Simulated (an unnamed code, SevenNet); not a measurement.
For 1T (CdI2-type) ZrTe2, the machine-learned potential SevenNet-0 (trained on PBE and PBE+U data) gives:

| Quantity | Result |
|---|---|
| lattice constant a | 3.979 Å |
| lattice parameter c | 6.668 Å |

What does PBE0 (unnamed code, plane waves, PAW) give for the same quantities?


- lattice constant a: 4.009 Å (grows by 0.8 %)
- lattice parameter c: 7.026 Å (grows by 5.4 %)

Changes are worked out from the printed values.

Unless a cell is named, each level is at its own relaxed cell (SevenNet-0 30.48, PBE0 32.60 Å³/atom).

Caveats: the cell comes from a level without a dispersion term, which matters for the spacing of layers, chains or molecules (PBE0, and SevenNet-0 through its PBE and PBE+U training data, so this alone does not explain their different c); the relaxation could not lower the start's symmetry, so the cell can be a saddle point above a distorted one (SevenNet-0, PBE0). The unnamed code's density-functional and Hartree–Fock values are scalar-relativistic unless marked +SOC, with PAW data made under PBE.
